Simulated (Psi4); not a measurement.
# OH− (hydroxide): CCSD(T)/aug-cc-pVTZ

What is the vertical ionisation energy of OH− (hydroxide) at CCSD(T)/aug-cc-pVTZ? 

The results are computed with Psi4 1.11.

## Step 1: The structure to begin with

OH−: 2 atoms, total charge -1, spin state singlet. As SMILES, `[OH-]`. The coordinates come from a PBE0-D4/def2-TZVPD relaxation.

Bond lengths: O1–H2 0.964 Å.

## Step 2: The energy at CCSD(T)/aug-cc-pVTZ

Input file input.dat:

```
memory 1600 MB

molecule {
  -1 1
  O      0.411800    -0.131800     0.212500
  H     -0.411800     0.131800    -0.212500
  symmetry c1
}

set globals {
  basis           aug-cc-pVTZ
  puream          true
  e_convergence   1e-09
  d_convergence   1e-08
  scf_type        pk
  num_frozen_docc 1
}

e_tot, wfn = energy("ccsd(t)", return_wfn=True)
print_variables()
```

Run with:

```sh
$ psi4 -i input.dat -o output.dat -n 1
```

output.dat:

```text
[...]
  Running in c1 symmetry.
[...]
  Nuclear repulsion =    4.393567039872164
[...]
  Multiplicity = 1
[...]
  Nalpha       = 5
  Nbeta        = 5
[...]
    Number of basis functions: 69
[...]
   @RHF iter   1:   -75.21014757851327   -5.56442e-01   9.94420e-03 DIIS/ADIIS
[...]
   @RHF iter  10:   -75.41219498836034   -1.66551e-11   4.79576e-09 DIIS
[...]
    Orbital Energies [Eh]
    ---------------------
    Doubly Occupied:
       1A    -20.186844     2A     -0.902899     3A     -0.251617
       4A     -0.108868     5A     -0.108868
[...]
  @RHF Final Energy:   -75.41219498836034
   => Energetics <=
    Nuclear Repulsion Energy =              4.3935670398721642
    One-Electron Energy =                -116.4933336413951963
    Two-Electron Energy =                  36.6875716131626746
    Total Energy =                        -75.4121949883603548
[...]
 Multipole Moments:
 ------------------------------------------------------------------------------------
     Multipole            Electronic (a.u.)      Nuclear  (a.u.)        Total (a.u.)
 ------------------------------------------------------------------------------------
 L = 1.  Multiply by 2.5417464519 to convert [e a0] to [Debye]
 Dipole X            :         -0.0000000           -0.0000000           -0.0000000
 Dipole Y            :         -0.0000000           -0.0000000           -0.0000000
 Dipole Z            :          0.3539853           -0.8494811           -0.4954959
 Magnitude           :                                                    0.4954959
[...]
      * MP2 total energy                      =  -75.702274483640380
[...]
      * CCSD total energy                     =  -75.697031731991899
[...]
      * CCSD(T) total energy                  =  -75.709408531712498
[...]
```

Wall time 4.8 s (1 thread of Intel Xeon 6975P-C (Granite Rapids), shared host); peak memory 0.46 GiB.

## Step 3: Doublet neutral OH, same level

Input file ho.xyz:

```xyz
2
HO
O      0.411800    -0.131800     0.212500
H     -0.411800     0.131800    -0.212500
```

Input file run.py:

```python
import numpy as np
from ase.calculators.psi4 import Psi4
from ase.io import read

atoms = read('ho.xyz')
calc = Psi4(atoms=atoms, method='ccsd(t)', basis='aug-cc-pVTZ', memory='1600MB', num_threads=1, charge=0, multiplicity=2, label='ho', reference='uhf')
calc.psi4.set_options({'puream': True, 'e_convergence': 1e-09, 'd_convergence': 1e-08, 'scf_type': 'pk', 'num_frozen_docc': 1, 'maxiter': 100})
atoms.calc = calc

print(f'energy: {atoms.get_potential_energy():.6f} eV')
```

Run with:

```sh
$ python run.py
```

ho.dat:

```text
[...]
  Running in c1 symmetry.
[...]
  Nuclear repulsion =    4.393567039872163
[...]
  Multiplicity = 2
[...]
  Nalpha       = 5
  Nbeta        = 4
[...]
    Number of basis functions: 69
[...]
   @UHF iter   1:   -75.39793035940153   -7.44224e-01   3.34324e-03 DIIS/ADIIS
[...]
   @UHF iter  11:   -75.42182507731644   -2.37463e-11   8.30946e-09 DIIS
[...]
   @S^2 Observed:                7.570009847E-01
[...]
    Orbital Energies [Eh]
    ---------------------
    Alpha Occupied:
       1A    -20.640583     2A     -1.391956     3A     -0.684760
       4A     -0.658870     5A     -0.562002
    Alpha Virtual:
       6A      0.029918     7A      0.136422     8A      0.152632
       9A      0.161935    10A      0.184230    11A      0.262841
      12A      0.268871    13A      0.275420    14A      0.427617
      15A      0.630241    16A      0.638725    17A      0.650256
      18A      0.714267    19A      0.728977    20A      0.852959
      21A      0.876739    22A      0.880311    23A      0.924836
      24A      0.938463    25A      0.939503    26A      0.982135
[...]
  @UHF Final Energy:   -75.42182507731644
   => Energetics <=
    Nuclear Repulsion Energy =              4.3935670398721633
    One-Electron Energy =                -112.7028407093623628
    Two-Electron Energy =                  32.8874485921737687
    Total Energy =                        -75.4218250773164272
  UHF NO Occupations:
  HONO-2 :    3  A 1.9992326
  HONO-1 :    4  A 1.9978819
[...]
 Multipole Moments:
 ------------------------------------------------------------------------------------
     Multipole            Electronic (a.u.)      Nuclear  (a.u.)        Total (a.u.)
 ------------------------------------------------------------------------------------
 L = 1.  Multiply by 2.5417464519 to convert [e a0] to [Debye]
 Dipole X            :          0.1355227           -0.7260996           -0.5905769
 Dipole Y            :         -0.0433752            0.2323942            0.1890190
 Dipole Z            :          0.0699334           -0.3746872           -0.3047538
 Magnitude           :                                                    0.6909299
[...]
      * MP2 total energy                      =  -75.626305005626193
[...]
      * CCSD total energy                     =  -75.639650899897845
[...]
      * CCSD(T) total energy                     =  -75.645500557487082
```

Standard output:

```text
energy: -2058.418917 eV
```

It took 9.6 s on 1 thread of Intel Xeon 6975P-C (Granite Rapids), shared host; peak memory 0.49 GiB.

## Step 4: Results

At CCSD(T)/aug-cc-pVTZ, 1 core orbital frozen:

| quantity | value |
| --- | --- |
| singlet OH−: total energy | -75.70941 Eh |
| singlet OH−: HOMO energy (Hartree–Fock orbitals) | -2.96 eV |
| singlet OH−: LUMO energy (Hartree–Fock orbitals) | 4.86 eV |
| singlet OH−: HOMO–LUMO gap (to an unbound level, set by the basis) | 7.82 eV |
| singlet OH−: correlation energy (1 core orbital frozen) | -297.2 mEh |
| singlet OH−: (T) correction | -12.38 mEh |
| singlet OH−: T1 diagnostic | 0.022 |
| doublet neutral OH: total energy | -75.64550 Eh |
| doublet neutral OH: HOMO energy (Hartree–Fock orbitals) (highest over α and β) | -13.99 eV |
| doublet neutral OH: LUMO energy (Hartree–Fock orbitals) (lowest over α and β) | 0.81 eV |
| doublet neutral OH: correlation energy (1 core orbital frozen) | -223.7 mEh |
| doublet neutral OH: (T) correction | -5.85 mEh |
| doublet neutral OH: ⟨S²⟩ of the reference determinant | 0.757 |
| doublet neutral OH: T1 diagnostic | 0.014 |
| vertical ionisation energy (to the doublet neutral) | 1.739 eV |

In words: Removing an electron at fixed nuclei costs 1.74 eV (40 kcal/mol). The triples (singlet OH−) make up 4.2 % of the correlation energy. The triples (doublet neutral OH) make up 2.6 % of the correlation energy.
